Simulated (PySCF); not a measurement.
**[BH3]− (SMILES [BH3-]) at 6 levels**

Wanted: a comparison of 6 runs (UB2PLYP/6-31G, UPBE/6-31G, UMP2/6-31G, NEVPT2(3,3)/6-31G, ROCCSD(T)/6-31G, FCI/6-31G) of [BH3]−. 

The calculation is run with PySCF 2.14.0.

5 further runs of the same task are left out: 2 that didn't finish, 3 set aside as unsound or not needed.

### Step 1. The system as given

[BH3]−: 4 atoms, total charge -1, spin state doublet. As SMILES, `[BH3-]`. The B1–H2 distance was set to 3.510 Å, away from the relaxed value. At this shape a bond of the SMILES string is far longer than usual.

Bond lengths: B1–H3 1.254 Å, B1–H4 1.254 Å. Angles: H3–B1–H4 111.5°.

### Step 2. A single-point energy at UB2PLYP/6-31G (run 1)

File input.py:

```python
from pyscf import gto, dft, mp

mol = gto.Mole()
mol.atom = '''
B     -2.323460    -1.736887    -3.374866
H      1.733030     0.855214     1.187674
H     -3.135400    -3.860467    -2.709323
H     -4.097346    -0.256872    -3.902628
'''
mol.max_memory = 1860
mol.spin = 1
mol.verbose = 3
mol.charge = -1
mol.unit = 'bohr'
mol.basis = '6-31g'
mol.build()

mf = dft.UKS(mol)
mf.xc = '0.53*HF + 0.47*B88, 0.73*LYP'
mf.grids.level = 5
mf.conv_tol = 1e-10
mf.kernel()
if not mf.converged:
    mf = mf.newton().run(mf.mo_coeff, mf.mo_occ)

pt = mp.MP2(mf, frozen=1).run()
energy = mf.e_tot + 0.27 * pt.e_corr
print('PT2 part  %.8f' % (0.27 * pt.e_corr))
print('Final energy', energy)
```

The run is started by

```console
OMP_NUM_THREADS=1 python input.py
```

The program printed:

```text
converged SCF energy = -26.3343245085854  <S^2> = 0.75401635  2S+1 = 2.0040123
E(UMP2) = -26.4250238334901  E_corr = -0.0906993249046802
E(SCS-UMP2) = -26.4361433230725  E_corr = -0.101818814487043
PT2 part  -0.02448882
Final energy -26.358813326309672
```

Wall time 3.3 s (1 thread of Arm Neoverse V1, shared host); peak memory 0.18 GiB.

### Step 3. The energy at UPBE/6-31G (run 2)

File job.py:

```python
from pyscf import gto, dft

molecule = gto.M(
    atom='''
B     -2.323460    -1.736887    -3.374866
H      1.733030     0.855214     1.187674
H     -3.135400    -3.860467    -2.709323
H     -4.097346    -0.256872    -3.902628
''',
    spin=1,
    unit='bohr',
    max_memory=1860,
    basis='6-31g',
    verbose=3,
    charge=-1,
)

mf = dft.UKS(molecule)
mf.xc = 'pbe'
mf.grids.level = 5
mf.conv_tol = 1e-10
mf.kernel()
if not mf.converged:
    mf = mf.newton().run(mf.mo_coeff, mf.mo_occ)

energy = mf.e_tot
print('Final energy', energy)
```

The run is started by

```console
OMP_NUM_THREADS=1 python job.py
```

The program printed:

```text
WARN: HOMO -0.171763587687761 >= LUMO -0.171763587687762

converged SCF energy = -26.3811534635984  <S^2> = 1.1389206  2S+1 = 2.3570495
Final energy -26.381153463598437
```

Run time: 3.9 s. Hardware: 1 thread of Arm Neoverse V1, shared host; peak memory 0.18 GiB.

Runs 3 to 5 aren't shown in full; the table further down has their settings and results.

### Step 4. A single-point energy at FCI/6-31G (run 6)

File job.py:

```python
from pyscf import gto, mcscf

mol = gto.Mole()
mol.atom = 'B -1.229522 -0.919121 -1.785902; H 0.917080 0.452560 0.628490; H -1.659182 -2.042871 -1.433712; H -2.168222 -0.135931 -2.065182'
mol.verbose = 3
mol.max_memory = 1860
mol.charge = -1
mol.spin = 1
mol.basis = '6-31g'
mol.build()

mf = mol.ROHF()
mf.conv_tol = 1e-10
mf.kernel()
if not mf.converged:
    mf = mf.newton().run(mf.mo_coeff, mf.mo_occ)

cas = mcscf.CASCI(mf, mf.mo_coeff.shape[-1] - 1, (mol.nelec[0] - 1, mol.nelec[1] - 1))  # full CI above the frozen core
cas.fix_spin_(ss=0.75)
cas.kernel()
energy = cas.e_tot
print('Final energy', energy)
```

The run is started by

```console
OMP_NUM_THREADS=1 python job.py
```

The program printed:

```text
converged SCF energy = -26.1739714874334
CASCI E = -26.2649757592171  E(CI) = -7.77741766265106  S^2 = 0.7500000
Final energy -26.264975759217073
```

It took 28 s on 1 thread of Arm Neoverse V1, shared host; peak memory 0.2 GiB.

### Step 5. All runs side by side

```tsv
run	level	frozen core orbitals	integration grid	energy (Eh)	⟨S²⟩	wall time
1	UB2PLYP/6-31G	1	5	-26.358813	0.754	3.3 s
2	UPBE/6-31G	–	5	-26.381153	1.139	3.9 s
3	UMP2/6-31G	1	–	-26.228074	0.761	0.72 s
4	NEVPT2(3,3)/6-31G	–	–	-26.248130	–	1.1 s
5	ROCCSD(T)/6-31G	1	–	-26.266947	0.750	1.1 s
6	FCI/6-31G	1	–	-26.264976	–	28 s
```

### Step 6. What came out

```
                                         quantity         value
                              run 6: total energy  -26.26498 Eh
run 6: correlation energy (1 core orbital frozen)     -91.0 mEh
```

Against full CI in this basis: UMP2 +36.9 mEh; ROCCSD(T) -2.0 mEh. Totals of different functionals can't be ranked against each other. In runs 1, 2, 3, 4, 5, 6 the HOMO lies above zero, so the outermost electron may be held by the basis alone. In run 5 the T1 diagnostic is large, so a single reference may not serve. Spin contamination of the reference: run 2 ⟨S²⟩ = 1.14. All runs together took 38 s, the longest 28 s.
